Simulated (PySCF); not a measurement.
Choosing a molecule for a target property.

All species are isolated and taken at one optimised geometry, non-relativistic unless stated. Electronic properties by PySCF.

The conformers computed, where there is a choice (atom-mapped SMILES and torsion angles):
- `[CH3:1][O:2][c:3]1[cH:4][cH:5][cH:6][s:7]1`: C1–O2–C3–C4 179°
- `[SH:1][c:2]1[cH:3][cH:4][s:5][cH:6]1`: H–S1–C2–C3 0°
- `[CH3:1][C:2]([NH2:3])=[O:4]`: H–N3–C2–C1 -179°, H–N3–C2–C1 -1°
- `[O:1]=[C:2]([OH:3])[c:4]1[cH:5][cH:6][cH:7][o:8]1`: O1–C2–C4–C5 0°, H–O3–C2–O1 0°

(1) Wanted: smallest rotational constant between 1.6 GHz and 3 GHz (GFN2-xTB) and HOMO–LUMO gap below 10 eV (PBE0/pcSseg-1), at GFN2-xTB geometries. Which candidate meets both?
A. `c1(S)cscc1` (C4H4S2)
B. `CC(N)=O` (C2H5NO)
C. `FC(Cl)(Cl)Cl` (CCl3F)
D. `FCF` (CH2F2)
E. `COc1cccs1` (C5H6OS)

(2) Wanted: dipole moment between 1.3 D and 2 D (PBE0/pcSseg-1) and HOMO energy above -9.5 eV (PBE0/pcSseg-1), at GFN2-xTB geometries. Which candidate meets both?
A. `O=C(O)c1ccco1` (C5H4O3)
B. `COC1=CC=CS1` (C5H6OS)
C. `FC(Cl)(Cl)Cl` (CCl3F)
D. `C(F)F` (CH2F2)
E. `Sc1ccsc1` (C4H4S2)

Results:

(1) C. Computed values:
```
             species  smallest rotational constant  HOMO–LUMO gap
 c1(S)cscc1 (C4H4S2)                     1.249 GHz        5.73 eV
  COc1cccs1 (C5H6OS)                     1.400 GHz        6.11 eV
FC(Cl)(Cl)Cl (CCl3F)                     1.709 GHz        7.89 eV
    CC(N)=O (C2H5NO)                     5.222 GHz        8.23 eV
         FCF (CH2F2)                     9.445 GHz       11.51 eV
```

(2) E. Computed values:
```
               species  dipole moment  HOMO energy
  FC(Cl)(Cl)Cl (CCl3F)         0.41 D     -9.28 eV
  COC1=CC=CS1 (C5H6OS)         1.12 D     -6.07 eV
     Sc1ccsc1 (C4H4S2)         1.41 D     -6.29 eV
         C(F)F (CH2F2)         1.95 D     -9.76 eV
O=C(O)c1ccco1 (C5H4O3)         2.13 D     -7.22 eV
```

Timing: 6 timed runs behind this (PBE0/pcSseg-1 NMR shielding; inputs of 5 to 13 atoms) took 3.9 to 15 s of wall time each (median 9 s), on one thread of Intel Xeon at 2.3 GHz (where recorded). Some hosts were shared with other jobs.
